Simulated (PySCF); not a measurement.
An unknown is described by computed data only.

Formula: C5H10S.

* Dipole: 2.04 D [CAM-B3LYP/def2-SVPD]
* UV, strongest line: among the 8 lowest singlet transitions: S5 at 6.95 eV (178 nm, f = 0.054) [TDDFT CAM-B3LYP/def2-SVPD]
* 1H NMR: chemical shifts (computed TMS as zero) by class: 3.70 (1 H), 3.44 (1 H), 2.83 (1 H), 2.62 (1 H), 2.44 (1 H), 1.61 (1 H), 1.60 (1 H), 0.83 (3 H) ppm [GIAO PBE0/pcSseg-1]
* UV, first state: lowest singlet excitation: 4.54 eV (273 nm, f = 0.000) [TDDFT CAM-B3LYP/def2-SVPD]
* 13C NMR: chemical shifts (computed TMS as zero) by class: 46.9 (1 C), 39.2 (1 C), 33.1 (1 C), 24.7 (1 C), 12.4 (1 C) ppm [GIAO PBE0/pcSseg-1]
* Polarisability: 78.2 au [CAM-B3LYP/def2-SVPD]
* Rotational structure: rotational constants A, B, C: 5.815, 1.894, 1.538 GHz [GFN2-xTB]
* NMR, other nuclei: isotropic shieldings of nuclei other than C and H, by class: 473 (1 S) ppm [GIAO PBE0/pcSseg-1]

The electronic properties come from PySCF, for the isolated species, density fitting. Levels stand in brackets. Isolated species at its GFN2-xTB geometry (one conformer only). NMR values are class means; diastereotopic atoms form classes of their own.

Q: What is the compound? Reason from the data.

A: Numbering: `[CH3:1][CH2:2][C@@H:3]1[CH2:4][CH2:5][S:6]1`. Its formula, C5H10S, gives 1 degree of unsaturation: 1 ring and 0 π bonds in the structure found. 5 carbons fall into 5 classes; from least to most shielded: ring sp3 carbon bound to sulfur [C3] (46.9 ppm), chain CH2 carbon [C2] (39.2 ppm), four-membered-ring carbon [C4] (33.1 ppm), ring sp3 carbon bound to sulfur [C5] (24.7 ppm), methyl carbon [C1] (12.4 ppm). Hydrogen classes from least to most shielded: 1 H on an sp3 carbon bound to sulfur, C3 (3.70 ppm), 1 H on an sp3 carbon bound to sulfur, C5 (3.44 ppm), 1 H on an sp3 carbon bound to sulfur, C5 (2.83 ppm), 1 H on a four-membered-ring carbon, C4 (2.62 ppm), 1 H on a four-membered-ring carbon, C4 (2.44 ppm), 1 H on a chain CH2 carbon, C2 (1.61 ppm), 1 H on a chain CH2 carbon, C2 (1.60 ppm), 3 H on a methyl carbon, C1 (0.83 ppm, a mean of values up to 0.5 ppm apart in this geometry). The other shieldings belong to: 473 ppm, sulfide sulfur [S6]. The optimised geometry has point group C1 and is an asymmetric top. Structure: `CC[C@@H]1CCS1`. Computed isomers that give other values at the same levels: `C[C@@H]1CCCS1` (13C chemical shifts (computed TMS as zero) by class: 50.0 (1 C), 43.1 (1 C), 38.6 (1 C), 35.9 (1 C), 24.8 (1 C) ppm); `CC(C)(C)C=S` (13C chemical shifts (computed TMS as zero) by class: 278.6 (1 C), 53.2 (1 C), 29.2 (3 C) ppm); `CCC[C@@H]1CS1` (13C chemical shifts (computed TMS as zero) by class: 44.0 (1 C), 39.0 (1 C), 28.1 (1 C), 27.6 (1 C), 16.7 (1 C) ppm). The assignments are read from this structure; whether some other isomer fits the data as well wasn't checked. The mirror image fits equally.

The values belong to the conformer `[CH3:1][CH2:2][C@@H:3]1[CH2:4][CH2:5][S:6]1`: C1–C2–C3–C4 -73°.

Wall times with 16 atoms in the input: PBE0/pcSseg-1 NMR shielding (4 runs), 14 to 70 s each; TDDFT CAM-B3LYP/def2-SVPD, 36 s. They ran on one thread of Arm Neoverse N1 or Arm Neoverse V1 (where recorded). Each time covers all that its run computed. Some hosts were shared with other jobs, which can slow a run.
